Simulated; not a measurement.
A nudged elastic band was laid between two geometries of H2 + H5NSi (9 atoms, charge 0, multiplicity 1).

These are results of RKS PBE-D4/def2-SVP, not measurements.

```json
{
  "movable images": "7",
  "climbing image": "yes",
  "spring": "5.0 eV/Å²",
  "optimiser": "quadratic models (default)",
  "start path": "through a guess of the saddle point",
  "force threshold": "0.03 eV/Å",
  "iteration limit": "60",
  "end points": "relaxed"
}
```

First end point:

```xyz
9
Properties=species:S:1:pos:R:3
Si -0.258 0.557 -0.014
N 0.047 -0.091 1.586
H -0.756 -0.431 2.123
H 0.673 0.434 2.205
H 1.077 0.818 -0.658
H -1.047 1.849 -0.084
H -1.026 -0.481 -0.785
H 1.653 -2.911 1.980
H 1.286 -2.247 1.826
```

Last end point:

```xyz
9
Properties=species:S:1:pos:R:3
Si 0.458 0.081 -0.397
N -0.115 -0.667 2.322
H -1.123 -0.724 2.522
H 0.268 -0.005 3.012
H 0.761 0.475 -1.831
H 0.303 1.369 0.360
H -0.811 -0.719 -0.449
H 1.636 -0.726 0.065
H 0.271 -1.587 2.576
```

Question: Which bonds break or form, and what moves?

Answer: Bonds broken: Si1–N2, H8–H9. Bonds formed: Si1–H8, N2–H9. H2 + H5NSi becomes H3N + H4Si.

Question: Give the energies along the band, and the barrier.

Answer: The forces met the threshold. The highest image is number 5 of 0 to 8, 1.66 eV above the first end and 1.65 eV above the last; the last end lies 0.01 eV above the first. A vibrational analysis at the climbing image gives one clearly imaginary mode, 1218i cm⁻¹: a first-order saddle point. The orbitals stay closed-shell, which can raise the energy where a bond breaks towards radicals; this wasn't checked here.

| image | path coordinate (Å) | energy (eV) | Si1–N2 (Å) | H8–H9 (Å) | Si1–H8 (Å) |
| --- | --- | --- | --- | --- | --- |
| 0 | 0.00 | 0.00 | 1.75 | 0.77 | 4.43 |
| 1 | 0.69 | 0.00 | 1.75 | 0.77 | 4.08 |
| 2 | 1.39 | 0.02 | 1.75 | 0.77 | 3.64 |
| 3 | 2.08 | 0.10 | 1.75 | 0.78 | 3.01 |
| 4 | 2.78 | 0.60 | 1.79 | 0.81 | 2.37 |
| 5 | 3.47 | 1.66 | 1.93 | 1.17 | 1.88 |
| 6 | 4.47 | 0.82 | 2.31 | 1.89 | 1.55 |
| 7 | 5.47 | 0.16 | 2.70 | 2.37 | 1.50 |
| 8 | 6.48 | 0.01 | 2.88 | 2.98 | 1.50 |

Question: What is the geometry of the highest image?

Answer: 
```xyz
9
Properties=species:S:1:pos:R:3:forces:R:3
Si 0.107 -0.041 0.102 0.00 0.00 0.00
N 0.097 -0.310 2.015 0.01 0.01 0.01
H -0.824 -0.390 2.474 0.00 -0.01 -0.01
H 0.677 0.359 2.545 -0.01 0.00 0.00
H 1.380 0.430 -0.545 0.00 0.00 0.00
H -0.695 1.268 0.191 0.00 0.00 0.00
H -0.818 -0.920 -0.691 0.00 0.00 0.00
H 1.041 -1.623 0.513 0.01 0.00 -0.01
H 0.684 -1.275 1.576 -0.01 -0.01 0.01
```

Question: What are the harmonic wavenumbers there?

Answer: 1218i, 146, 262, 536, 637, 705, 790, 819, 913, 950, 1002, 1032, 1407, 1497, 1547, 1824, 1992, 2143, 2176, 3364, 3481 cm⁻¹.

The run took 83 s on 2 threads of Arm Neoverse V2 (shared host), peak memory 0.11 GiB.
